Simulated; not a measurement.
# TO(Γ) frequency of rock-salt YN at several levels of theory

No measured frequency is used here.

Problem. Put these levels in order of the TO(Γ) frequency that they give for rock-salt YN, smallest first: B3LYP (VWN-RPA form), HSE06, LDA, PBEsol, r²SCAN. LDA and PBEsol are taken at the measured cell, the other levels at their own relaxed cells, so the order reflects the cell as well as the functional.

Solution. LDA (156 cm⁻¹), PBEsol (171 cm⁻¹), B3LYP (VWN-RPA form) (186 cm⁻¹), r²SCAN (197 cm⁻¹), HSE06 (201 cm⁻¹)

Unless a cell is named, each level is at its own relaxed cell (r²SCAN 14.67, B3LYP (VWN-RPA form) 14.92, HSE06 14.54 Å³/atom).

Values are at the level's own equilibrium cell; PBEsol at the measured cell; LDA at the measured cell. Cutoffs and k meshes differ between the levels. The program's density-functional and Hartree–Fock values are scalar-relativistic unless marked +SOC, with PAW data made under PBE.
